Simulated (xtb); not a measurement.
# One shape, several levels: C3H5F3 (SMILES CC(F)C(F)F)

Wanted: a comparison of 3 runs (GFN2-xTB, GFN0-xTB, GFN1-xTB) of C3H5F3. 

The calculation is run with xtb 6.7.1.

2 further runs of the same task are left out: 1 that didn't finish, 1 set aside as unsound or not needed.

## (1) The system as given

C3H5F3 has 11 atoms, charge 0, and is taken as a singlet. SMILES: `CC(F)C(F)F`. The coordinates come from a PBE0-D4/def2-TZVP relaxation. This is one conformer, not always the lowest.

Bond lengths: C1–C2 1.505 Å, C2–F3 1.383 Å, C2–C4 1.516 Å, C4–F5 1.351 Å, C4–F6 1.357 Å, C1–H7 1.090 Å, C1–H8 1.092 Å, C1–H9 1.091 Å, C2–H10 1.095 Å, C4–H11 1.096 Å. Some angles: C1–C2–F3 109.7°, C1–C2–C4 112.9°, F3–C2–C4 106.6°, C2–C4–F5 110.2°, C2–C4–F6 109.2°, F5–C4–F6 107.6°, C1–C2–H10 111.8°, F3–C2–H10 107.7°, C4–C2–H10 108.0°, C2–C1–H7 109.6°.

## (2) Energy and gradient at GFN2-xTB (run 1)

input.inp reads:

```
$chrg 0
$spin 0
$end
```

geom.xyz reads:

```xyz
11

C      0.17840000    -0.88650000     0.94060000
C      0.54510000     0.17140000    -0.06460000
F      1.40770000    -0.36030000    -1.00580000
C     -0.65370000     0.70050000    -0.82630000
F     -0.27680000     1.70250000    -1.65000000
F     -1.55350000     1.20810000     0.05320000
H      1.08190000    -1.26500000     1.41970000
H     -0.33220000    -1.72090000     0.45450000
H     -0.47680000    -0.47110000     1.70710000
H      1.04960000     1.02230000     0.40610000
H     -1.14440000    -0.07380000    -1.42630000
```

Started as:

```console
$ xtb geom.xyz --json --input input.inp --grad -P 1 | tee xtb.out
```

Output:

```text
* xtb version 6.7.1
[...]
          :  # basis functions                  29          :
[...]
          :  # electrons                        38          :
[...]
          :  Hamiltonian                  GFN2-xTB          :
[...]
          :  net charge                          0          :
          :  unpaired electrons                  0          :
[...]
   *** convergence criteria satisfied after 9 iterations ***
[...]
         ::                     SUMMARY                     ::
         :::::::::::::::::::::::::::::::::::::::::::::::::::::
         :: total energy             -23.171615495665 Eh    ::
         :: gradient norm              0.017193970713 Eh/a0 ::
         :: HOMO-LUMO gap             11.677615369674 eV    ::
         ::.................................................::
         :: SCC energy               -23.310887671806 Eh    ::
         :: -> isotropic ES            0.041560986102 Eh    ::
         :: -> anisotropic ES          0.000585170628 Eh    ::
         :: -> anisotropic XC         -0.012637932340 Eh    ::
         :: -> dispersion             -0.004824177627 Eh    ::
         :: repulsion energy           0.139272176140 Eh    ::
         :: add. restraining           0.000000000000 Eh    ::
         :: total charge              -0.000000000000 e     ::
         :::::::::::::::::::::::::::::::::::::::::::::::::::::
[...]
        19        2.0000           -0.4654786             -12.6663 (HOMO)
        20                         -0.0363341              -0.9887 (LUMO)
[...]
     #   Z          covCN         q      C6AA      α(0)
     1   6          3.754    -0.126    22.966     6.833
     2   6          3.662     0.136    18.633     6.192
     3   9          0.787    -0.243    11.690     4.039
     4   6          3.472     0.300    17.724     6.311
     5   9          0.787    -0.210    11.343     3.978
     6   9          0.787    -0.223    11.476     4.002
     7   1          0.924     0.076     2.017     2.221
     8   1          0.924     0.066     2.133     2.284
     9   1          0.924     0.071     2.075     2.253
    10   1          0.924     0.078     2.000     2.212
    11   1          0.924     0.076     2.024     2.225
[...]
     #   Z sym  total        # sym  WBO       # sym  WBO       # sym  WBO
 ---------------------------------------------------------------------------
     1   6      3.985 --     2      1.010     8      0.982     9      0.980
                             7      0.980
     2   6      3.906 --     1      1.010     4      0.965    10      0.955
                             3      0.932
     3   9      1.006 --     2      0.932
     4   6      3.854 --     2      0.965     5      0.960     6      0.949
                            11      0.947
     5   9      1.055 --     4      0.960
     6   9      1.041 --     4      0.949
     7   1      0.994 --     1      0.980
     8   1      0.996 --     1      0.982
     9   1      0.995 --     1      0.980
    10   1      0.994 --     2      0.955
[...]
molecular dipole:
                 x           y           z       tot (Debye)
 q only:       -0.113      -0.689       0.734
   full:       -0.171      -0.726       0.747       2.683
molecular quadrupole (traceless):
[...]
          | TOTAL ENERGY              -23.171615495665 Eh   |
          | GRADIENT NORM               0.017193970713 Eh/α |
          | HOMO-LUMO GAP              11.677615369674 eV   |
           -------------------------------------------------
[...]
```

Standard error:

```text
normal termination of xtb
```

Run time: 0.026 s. Hardware: 1 thread of Arm Neoverse V1, shared host.

## (3) Energy and forces at GFN0-xTB (run 2)

.CHRG reads:

```
0
```

.UHF reads:

```
0
```

struc.xyz reads:

```xyz
11

C      0.17840    -0.88650     0.94060
C      0.54510     0.17140    -0.06460
F      1.40770    -0.36030    -1.00580
C     -0.65370     0.70050    -0.82630
F     -0.27680     1.70250    -1.65000
F     -1.55350     1.20810     0.05320
H      1.08190    -1.26500     1.41970
H     -0.33220    -1.72090     0.45450
H     -0.47680    -0.47110     1.70710
H      1.04960     1.02230     0.40610
H     -1.14440    -0.07380    -1.42630
```

Started as:

```console
$ xtb struc.xyz --gfn0 --grad > run.log
```

Output (excerpt; [...] marks lines left out):

```text
* xtb version 6.7.1
[...]
[WARNING] Please study the warnings concerning your input carefully
-1- prog_main_parseArguments: The use of '--gfn0' is discouraged, please use '--gfn 0' next time
########################################################################
[...]
          :  # basis functions                  34          :
[...]
          :  # electrons                        38          :
[...]
 Zeroth order Hamiltonian       ...        0 min,  0.000 sec ( 16.347%)
[...]
         ::                     SUMMARY                     ::
         :::::::::::::::::::::::::::::::::::::::::::::::::::::
         :: total energy             -20.722244834135 Eh    ::
         :: gradient norm              0.028041246310 Eh/a0 ::
         :: HOMO-LUMO gap              7.311496290365 eV    ::
         ::.................................................::
         :: H0 energy                -20.757036354247 Eh    ::
         :: repulsion energy           0.158790450294 Eh    ::
         :: electrostat energy        -0.083740078493 Eh    ::
         :: -> Gsolv                   0.000000000000 Eh    ::
         ::    -> Gsasa                0.000000000000 Eh    ::
         ::    -> Gshift               0.000000000000 Eh    ::
         :: dispersion energy         -0.002410830210 Eh    ::
         :: short-range corr.         -0.037848021479 Eh    ::
         :: add. restraining           0.000000000000 Eh    ::
         :: total charge               0.000000000000 e     ::
         :::::::::::::::::::::::::::::::::::::::::::::::::::::
[...]
        19        2.0000           -0.4164006             -11.3308 (HOMO)
        20                         -0.1477080              -4.0193 (LUMO)
[...]
          | TOTAL ENERGY              -20.722244834135 Eh   |
          | GRADIENT NORM               0.028041246310 Eh/α |
          | HOMO-LUMO GAP               7.311496290365 eV   |
           -------------------------------------------------
[...]
```

Standard error:

```text
normal termination of xtb
```

Wall time 0.026 s (1 thread of Arm Neoverse V1, shared host).

## (4) Energy and forces at GFN1-xTB (run 3)

xcontrol reads:

```
$chrg 0
$spin 0
$end
```

struc.xyz is that of step 3.

Started as:

```console
$ xtb struc.xyz --grad --gfn 1 --input xcontrol --json > run.log
```

Output:

```text
* xtb version 6.7.1
[...]
          :  # basis functions                  34          :
[...]
          :  # electrons                        38          :
[...]
          :  Hamiltonian                  GFN1-xTB          :
[...]
          :  net charge                          0          :
          :  unpaired electrons                  0          :
[...]
   *** convergence criteria satisfied after 9 iterations ***
[...]
         ::                     SUMMARY                     ::
         :::::::::::::::::::::::::::::::::::::::::::::::::::::
         :: total energy             -24.478069366606 Eh    ::
         :: gradient norm              0.020204701807 Eh/a0 ::
         :: HOMO-LUMO gap              9.116069989918 eV    ::
         ::.................................................::
         :: SCC energy               -24.606412554424 Eh    ::
         :: -> electrostatic           0.062524322983 Eh    ::
         :: repulsion energy           0.131197679118 Eh    ::
         :: dispersion energy         -0.002854491299 Eh    ::
         :: halogen bond corr.         0.000000000000 Eh    ::
         :: add. restraining           0.000000000000 Eh    ::
         :: total charge              -0.000000000000 e     ::
         :::::::::::::::::::::::::::::::::::::::::::::::::::::
[...]
        19        2.0000           -0.4890255             -13.3071 (HOMO)
        20                         -0.1540161              -4.1910 (LUMO)
[...]
     #   Z sym  total        # sym  WBO       # sym  WBO       # sym  WBO
 ---------------------------------------------------------------------------
     1   6      3.992 --     2      1.010     8      0.984     7      0.982
                             9      0.980
     2   6      3.880 --     1      1.010     4      0.964    10      0.963
                             3      0.901
     3   9      0.994 --     2      0.901
     4   6      3.796 --     2      0.964    11      0.953     5      0.931
                             6      0.917
     5   9      1.039 --     4      0.931
     6   9      1.025 --     4      0.917
     7   1      1.002 --     1      0.982
     8   1      1.000 --     1      0.984
     9   1      1.003 --     1      0.980
    10   1      1.013 --     2      0.963
[...]
          | TOTAL ENERGY              -24.478069366606 Eh   |
          | GRADIENT NORM               0.020204701807 Eh/α |
          | HOMO-LUMO GAP               9.116069989918 eV   |
           -------------------------------------------------
[...]
```

Standard error:

```text
normal termination of xtb
```

Wall time 0.026 s (1 thread of Arm Neoverse V1, shared host).

## (5) Overview of the runs

```
run     level  energy (Eh)  dipole moment (D)  HOMO energy (eV)  LUMO energy (eV)  wall time
  1  GFN2-xTB   -23.171615               2.68            -12.67             -0.99    0.026 s
  2  GFN0-xTB   -20.722245               2.34            -11.33             -4.02    0.026 s
  3  GFN1-xTB   -24.478069               2.47            -13.31             -4.19    0.026 s
```

## (6) Results

```
                       quantity         value
            run 3: total energy  -24.47807 Eh
           run 3: dipole moment        2.47 D
             run 3: HOMO energy     -13.31 eV
             run 3: LUMO energy      -4.19 eV
           run 3: HOMO–LUMO gap       9.12 eV
       run 3: dispersion energy  -7.49 kJ/mol
run 3: largest force on an atom    0.541 eV/Å
```

What this shows: The dipole moment (its size) runs from 2.34 D (GFN0-xTB) to 2.68 D (GFN2-xTB). The HOMO–LUMO gap runs from 7.31 eV (GFN0-xTB) to 11.68 eV (GFN2-xTB). Force-field and semi-empirical energies have zeros of their own, so their totals don't compare. All runs together took 0.078 s, the longest 0.026 s.
